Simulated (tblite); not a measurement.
Run record: tight-binding relaxation, `C=CPCCC`.

Computed with GFN2-xTB geometry optimisation, gas phase (tblite 0.8.0). Start geometry: from a force field or distance geometry. The input is one job of a driver script: a line of settings, then coordinates in Å.

Command:
```bash
OMP_NUM_THREADS=1 python probes_run.py task.json out
```

Input:
```
{"job": {"kind": "relax", "xc": "GFN2-xTB", "basis": "xTB"}, "charge": 0, "multiplicity": 1}
C     -3.557600     0.243500     0.230900
C     -2.398300     0.283200    -0.419100
P     -1.089500    -0.979700    -0.004100
C      0.405300     0.104200    -0.090300
C      1.645700    -0.647300     0.418100
C      2.877800     0.238300     0.341300
H     -3.797500    -0.491200     0.987100
H     -4.332600     0.977700     0.003800
H     -2.215300     1.033400    -1.168000
H     -1.258200    -1.033800     1.402900
H      0.240600     0.990300     0.527300
H      0.552100     0.421200    -1.115000
H      1.814800    -1.542600    -0.184700
H      1.509600    -0.981500     1.443100
H      3.075100     0.571500    -0.681200
H      2.759300     1.130800     0.981000
H      3.761700    -0.305900     0.703400
```

Output:
```
step      E/eV     max force
  0    -511.05234    1.466
  1    -511.10417    0.560
  2    -511.12580    0.545
  3    -511.14330    0.399
  4    -511.15399    0.282
  5    -511.15984    0.204
  6    -511.16231    0.152
  7    -511.16386    0.086
  8    -511.16504    0.081
  9    -511.16599    0.080
... (70 lines left out)
 80    -511.18253    0.014
 81    -511.18256    0.012
 82    -511.18259    0.014
 83    -511.18262    0.012
 84    -511.18264    0.012
 85    -511.18267    0.018
 86    -511.18271    0.021
 87    -511.18275    0.018
 88    -511.18277    0.011
 89    -511.18279    0.010
```

«max force» is the largest atomic force in eV/Å.

Question: From which step on does the largest force stay under 0.1 eV/Å, and how much energy is left to gain from there?

Answer: From step 7 (0.086 eV/Å), 18.9 meV above the end.

Main results: energy lowered by 3.0 kcal/mol over 89 steps; largest atomic force 0.010 eV/Å at the end.

Question: Where do the atoms end?

Answer: 0.201 Å rms from the input after alignment:
```
atom  x, y, z in Å
C1    -3.4191    0.3644    0.3314
C2    -2.3786    0.1625   -0.4610
P3    -1.0823   -1.0819   -0.1971
C4     0.3709    0.0865   -0.0955
C5     1.6179   -0.6355    0.4052
C6     2.8359    0.2801    0.4048
H7    -3.5460   -0.1826    1.2520
H8    -4.1887    1.0815    0.0927
H9    -2.2851    0.7055   -1.3955
H10   -1.2726   -1.1947    1.1867
H11    0.1230    0.9289    0.5565
H12    0.5461    0.4772   -1.1032
H13    1.8111   -1.5025   -0.2311
H14    1.4382   -1.0059    1.4179
H15    3.0520    0.6249   -0.6043
H16    2.6607    1.1499    1.0348
H17    3.7096   -0.2462    0.7825
```

On Arm Neoverse V2, one thread (shared host), this took 0.39 s.
Labels such as C1 count atoms from 1, the log's own numbers from 0.
